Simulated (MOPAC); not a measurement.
# C3H4FN (SMILES N=C=CCF) at PM7- (COSMO ethanol)

We compute a geometry optimisation of C3H4FN. 

The calculation is run with MOPAC 23.2.5.

4 further runs of the same task are left out: 3 that didn't finish, 1 set aside as unsound or not needed.

### Step 1. The structure to begin with

C3H4FN: 9 atoms, total charge 0, spin state singlet. As SMILES, `N=C=CCF`. The run starts from this shape.

Bond lengths: N1–C2 1.171 Å, C2–C3 1.296 Å, C3–C4 1.486 Å, C4–F5 1.361 Å, N1–H6 1.027 Å, C3–H7 1.083 Å, C4–H8 1.094 Å, C4–H9 1.094 Å. Some angles: N1–C2–C3 178.5°, C2–C3–C4 123.8°, C3–C4–F5 109.8°, C2–N1–H6 112.1°, C2–C3–H7 119.2°, C4–C3–H7 117.1°, C3–C4–H8 111.2°, C3–C4–H9 111.2°, F5–C4–H8 107.6°, F5–C4–H9 107.6°.

### Step 2. A geometry optimisation at PM7- (COSMO ethanol)

File input.mop:

```
PM7- CYCLES=200 EF GNORM=0.05 ITRY=70 SYMMETRY SHIFT=-20 EPS=24.9 SINGLET RELSCF=0.0001 AUX(PRECISION=9) THREADS=1


N   1.01709 1  0.01868 1 -0.06155 1
C   2.18758 1  0.03201 1 -0.04957 1
C   3.48387 1  0.03758 1 -0.06844 1
C   4.29332 1 -0.20090 1 -1.29144 1
F   5.61873 1 -0.13071 1 -0.98862 1
H   0.61830 1  0.35323 1  0.82334 1
H   4.02464 1  0.21334 1  0.85385 1
H   4.08800 1  0.55523 1 -2.05476 1
H   4.10059 1 -1.19493 1 -1.70529 1
```

Run with:

```console
$ obabel -:"N=C=CCF" --gen3d -omop -xk "PM7- CYCLES=200 EF GNORM=0.05 ITRY=70 SYMMETRY SHIFT=-20 EPS=24.9 SINGLET RELSCF=0.0001 AUX(PRECISION=9) THREADS=1" -O input.mop
$ mopac input.mop
```

input.out:

```text
MOPAC v23.2.5
PM7- CALCULATION RESULTS
[...]
 *  GNORM      - EXIT WHEN GRADIENT NORM DROPS BELOW 0.050
[...]
           Empirical Formula: C3 H4 N F  =     9 atoms
      MOLECULAR POINT GROUP   :   C1
[...]
 CYCLE:     1 TIME:   0.008 TIME LEFT:  2.00D  GRAD.:   268.629 HEAT:  16.96444
[...]
 CYCLE:    84 TIME:   0.004 TIME LEFT:  2.00D  GRAD.:     0.084 HEAT: -17.11913
[...]
     SCF FIELD WAS ACHIEVED
[...]
          FINAL HEAT OF FORMATION =        -17.11913 KCAL/MOL =     -71.62645 KJ/MOL
          VAN DER WAALS AREA      =        109.29 SQUARE ANGSTROMS
          DIELECTRIC ENERGY       =         -0.32972 EV
          COSMO AREA              =        109.29 SQUARE ANGSTROMS
          COSMO VOLUME            =         90.95 CUBIC ANGSTROMS
          GRADIENT NORM           =          0.08363          =       0.02788 PER ATOM
          IONIZATION POTENTIAL    =          9.557240 EV
          HOMO LUMO ENERGIES (EV) =         -9.557  0.493
          NO. OF FILLED LEVELS    =         14
          MOLECULAR WEIGHT        =         73.0697         POINT GROUP:  C1
[...]
                             CARTESIAN COORDINATES
   1    N        1.200456520     0.446129076    -0.017755290
   2    C        2.339227958     0.025064531     0.018365768
   3    C        3.490432529    -0.630112352    -0.036722852
   4    C        4.399220729    -0.509685904    -1.205783454
   5    F        5.071225728     0.680407562    -1.112723814
   6    H        0.792245921     1.316925143     0.278517393
   7    H        3.813953676    -1.259900204     0.787896514
   8    H        3.851316742    -0.517657535    -2.180821583
   9    H        5.155760969    -1.332656665    -1.232606720
           Empirical Formula: C3 H4 N F  =     9 atoms
      MOLECULAR POINT GROUP   :   C1
[...]
              NET ATOMIC CHARGES AND DIPOLE CONTRIBUTIONS
  ATOM NO.   TYPE          CHARGE      No. of ELECS.   s-Pop       p-Pop
    1          N          -0.495790        5.4958     1.65190     3.84389
    2          C           0.364726        3.6353     1.09965     2.53563
    3          C          -0.484395        4.4844     1.04816     3.43623
    4          C           0.009645        3.9904     1.09482     2.89553
    5          F          -0.266104        7.2661     1.97000     5.29611
    6          H           0.368618        0.6314     0.63138
    7          H           0.203999        0.7960     0.79600
    8          H           0.147321        0.8527     0.85268
    9          H           0.151979        0.8480     0.84802
 DIPOLE           X         Y         Z       TOTAL
 POINT-CHG.    -1.531    -0.688     0.348     1.714
 HYBRID        -0.068     0.946     0.371     1.018
 SUM           -1.599     0.258     0.719     1.772
[...]
 * JOB ENDED NORMALLY *
[...]
```

Run time: 0.48 s. Hardware: 1 thread of Arm Neoverse V1, shared host.

Steps, from the record of the run:

| step | energy from the first frame kept (eV) | largest force (eV/Å) |
| --- | --- | --- |
| 0 | 0.0000 | 9.6212 |
| 4 | -0.5351 | 5.0533 |
| 8 | -1.0830 | 0.9945 |
| 12 | -1.3572 | 0.3642 |
| 16 | -1.3933 | 0.2728 |
| 20 | -1.4124 | 0.1052 |
| 24 | -1.4183 | 0.0472 |
| 28 | -1.4194 | 0.0248 |
| 32 | -1.4195 | 0.0122 |
| 36 | -1.4199 | 0.0142 |
| 40 | -1.4213 | 0.1754 |
| 44 | -1.4377 | 0.6498 |
| 48 | -1.4502 | 0.4470 |
| 52 | -1.4554 | 0.0658 |
| 56 | -1.4641 | 0.3459 |
| 60 | -1.4701 | 0.0658 |
| 64 | -1.4752 | 0.1874 |
| 68 | -1.4755 | 0.1363 |
| 72 | -1.4788 | 0.0701 |
| 76 | -1.4783 | 0.0166 |
| 80 | -1.4781 | 0.0025 |
| 83 | -1.4780 | 0.0025 |

After the run. Bond lengths: N1–C2 1.215 Å, C2–C3 1.326 Å, C3–C4 1.486 Å, C4–F5 1.370 Å, N1–H6 1.006 Å, C3–H7 1.087 Å, C4–H8 1.118 Å, C4–H9 1.118 Å. Some angles: N1–C2–C3 169.8°, C2–C3–C4 121.6°, C3–C4–F5 108.5°, C2–N1–H6 132.2°, C2–C3–H7 120.9°, C4–C3–H7 117.5°, C3–C4–H8 112.7°, C3–C4–H9 111.9°, F5–C4–H8 107.8°, F5–C4–H9 108.0°.

### Step 3. What came out

Level: PM7- (COSMO ethanol).

| quantity | value |
| --- | --- |
| dipole moment | 1.77 D |
| HOMO energy | -9.56 eV |
| LUMO energy | 0.49 eV |
| HOMO–LUMO gap | 10.05 eV |
| heat of formation | -17.1 kcal/mol |

At the final geometry: Bond lengths: N1–C2 1.215 Å, C2–C3 1.326 Å, C3–C4 1.486 Å, C4–F5 1.370 Å, N1–H6 1.006 Å, C3–H7 1.087 Å, C4–H8 1.118 Å, C4–H9 1.118 Å. Some angles: N1–C2–C3 169.8°, C2–C3–C4 121.6°, C3–C4–F5 108.5°, C2–N1–H6 132.2°, C2–C3–H7 120.9°, C4–C3–H7 117.5°, C3–C4–H8 112.7°, C3–C4–H9 111.9°, F5–C4–H8 107.8°, F5–C4–H9 108.0°. The optimisation took 83 steps and changed the energy by -1.478 eV.
